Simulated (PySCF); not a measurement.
The scaffold ethyl-X carries different groups X. All species are isolated molecules in the gas phase. One relaxed conformer stands for each flexible species; it need not be the lowest. Strings in code marks are SMILES.

The four lowest singlet excitations (Tamm–Dancoff). All values below come from B3LYP-D3(BJ)/def2-TZVP run with PySCF 2.14.0. B3LYP has the VWN-RPA correlation part, as in Gaussian. Excitations are Tamm–Dancoff values on a coarser integration grid. The basis has no diffuse functions, so Rydberg states are missing or too high.

```json
[
 {"state": "S1", "energy (eV)": "5.40", "wavelength (nm)": "230", "oscillator strength": "0.002"},
 {"state": "S2", "energy (eV)": "6.66", "wavelength (nm)": "186", "oscillator strength": "0.014"},
 {"state": "S3", "energy (eV)": "7.09", "wavelength (nm)": "175", "oscillator strength": "0.030"},
 {"state": "S4", "energy (eV)": "7.77", "wavelength (nm)": "160", "oscillator strength": "0.003"}
]
```

### Question
Name which member gives these states.
(A) `CCOC` (C–C–O–C torsion 73°)
(B) `CCC=O` (C–C–C–O torsion 124°)
(C) `CCS` (C–C–S–H torsion 62°)
(D) `C#CCC`

### Answer
C, `CCS` (C–C–S–H torsion 62°)
